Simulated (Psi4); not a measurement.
C2H3O2 (SMILES [CH2-]OC=O), charge -1, singlet, at the geometry of the source list (a gas-phase anion, which may not be bound at this level). Base run: Psi4 with SVWN/6-311G**.

Psi4 was given this input:
```
memory 2 GB

molecule {
-1 1
C    -1.05528800   -0.06733800    0.00000000
O    -0.83509800   -1.26168100    0.00000000
O    -0.12407900    0.90336900    0.00000000
H    -2.05243900    0.39112600    0.00000000
C     1.23282000    0.41381500    0.00000000
H     1.41704200   -0.18964400    0.88939700
H     1.41704200   -0.18964400   -0.88939700
}

set {
  basis 6-311g**
}

energy('svwn')
print_variables()
```

The base run was repeated with changes; each row names its change, and settings that it needs were set with it.

| change | ΔE vs base (mEh) | point group used | SCF cycles |
|---|---|---|---|
| base | 0.000 | cs | 11 |
| molecule keys = symmetry c1, no_reorient, no_com | 0.000 | c1 | 11 |
| molecule keys = no_reorient | 0.000 | cs | 11 |
| molecule keys = symmetry c1 | 0.000 | c1 | 11 |
| jitter_ang = 0.002 | 0.352 | c1 | 11 |

A gas-phase anion may not be bound at this level; its values then depend on the basis.
